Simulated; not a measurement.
**C2H2S: ladder of basis sets, by script**

How does the energy of C2H2S converge with the basis? Aim: a ladder of basis sets, for C2H2S, run from a script.

All numbers are computed with the Python package of the program. The levels of theory stand in the script.

## 1. The structure

Bond lengths: C1–C2 1.363 Å, C2–S3 1.826 Å, C1–H4 1.126 Å, C1–H5 1.031 Å. Angles: C1–C2–S3 179.0°, C2–C1–H4 118.5°, C2–C1–H5 118.6°, H4–C1–H5 122.8°.

No structure file is read: the coordinates are typed or built in the script.

## 2. The code

basis.py reads:

```python
# -*- coding: utf-8 -*-
import dft as az
from ase import Atoms


def main():
    atoms = Atoms(["C", "C", "S", "H", "H"], positions=[
        (0.6309, -0.321, 0.12),
        (-0.5835, 0.2527, -0.1126),
        (-2.2221, 0.9934, -0.4302),
        (1.5026, -0.0143, -0.5229),
        (0.7221, -0.9844, 0.9043),
    ])
    c2h2s = az.Crystal.molecule_from_ase(atoms)

    calculation = (
        c2h2s.calculation()
        .functional("pbe0", dispersion="d3bj")
        .accuracy("medium")
        .scf(lower_state_search="light")
    )

    energies = {}
    for basis in ["STO-3G", "6-31G", "6-31G*", "def2-SVP", "def2-SVPD", "def2-TZVP", "def2-TZVPP"]:
        r = calculation.basis(gaussian=basis).run(threads=1).report
        size = r["n_frozen"] + r["n_occupied"][0] + r["n_virtual"][0]
        energies[basis] = (r["reference_energy_ev"] / 27.211386246, r["free_energy_ev"] / 27.211386246)
        print(f"{basis:14s} {size:4d} orbitals  reference {energies[basis][0]:14.6f} Ha  total {energies[basis][1]:14.6f} Ha")

    last = energies["def2-TZVPP"][1]
    for basis, (_, total) in energies.items():
        print(f"{basis:14s} lies {27.211386 * (total - last):9.4f} eV above def2-TZVPP")


if __name__ == "__main__":
    main()
```

## 3. Launch

The run is started by

```console
$ python basis.py
```

The program printed:

```text
STO-3G           21 orbitals  reference    -469.900705 Ha  total    -469.903233 Ha
6-31G            35 orbitals  reference    -475.216121 Ha  total    -475.218649 Ha
6-31G*           53 orbitals  reference    -475.249160 Ha  total    -475.251688 Ha
def2-SVP         56 orbitals  reference    -475.084601 Ha  total    -475.087129 Ha
def2-SVPD        83 orbitals  reference    -475.092893 Ha  total    -475.095421 Ha
def2-TZVP       111 orbitals  reference    -475.306080 Ha  total    -475.308608 Ha
def2-TZVPP      132 orbitals  reference    -475.306856 Ha  total    -475.309384 Ha
STO-3G         lies  147.1089 eV above def2-TZVPP
6-31G          lies    2.4690 eV above def2-TZVPP
6-31G*         lies    1.5700 eV above def2-TZVPP
def2-SVP       lies    6.0479 eV above def2-TZVPP
def2-SVPD      lies    5.8222 eV above def2-TZVPP
def2-TZVP      lies    0.0211 eV above def2-TZVPP
def2-TZVPP     lies    0.0000 eV above def2-TZVPP
```

Run time: 8.3 s. Hardware: 1 thread of Arm Neoverse V1, shared host; peak memory 0.26 GiB.

## 4. What each run gave

From the records of these 7 runs:

```
run       basis  energy (eV)  SCF cycles  CPU time (s)
  1      STO-3G  -12786.7184          13          0.42
  2       6-31G  -12931.3582          14          0.61
  3      6-31G*  -12932.2572          17          0.84
  4    def2-SVP  -12927.7794          16          0.81
  5   def2-SVPD  -12928.0050          17           1.4
  6   def2-TZVP  -12933.8061          16           1.6
  7  def2-TZVPP  -12933.8272          17           2.1
```

## 5. What came out

| quantity | value |
| --- | --- |
| runs compared | 7 |
| change of the total from set to set | -144.640, -0.899, +4.478, -0.226, -5.801, -0.021 eV |

In words: Against STO-3G: 6-31G -5315.4 mHa, 6-31G* -5348.5 mHa, def2-SVP -5183.9 mHa, def2-SVPD -5192.2 mHa, def2-TZVP -5405.4 mHa and def2-TZVPP -5406.2 mHa. The last step alone is -0.78 mHa (these two sets differ little on atoms other than hydrogen). Reading the output:
- The geometry is a force-field or estimated start, not a minimum of this method, and the last set is no limit. Much of the fall in a total is atomic energy, which cancels in bond and reaction energies.
- Total less reference energy is the dispersion correction.
- Totals across families of basis sets mostly measure their core functions.
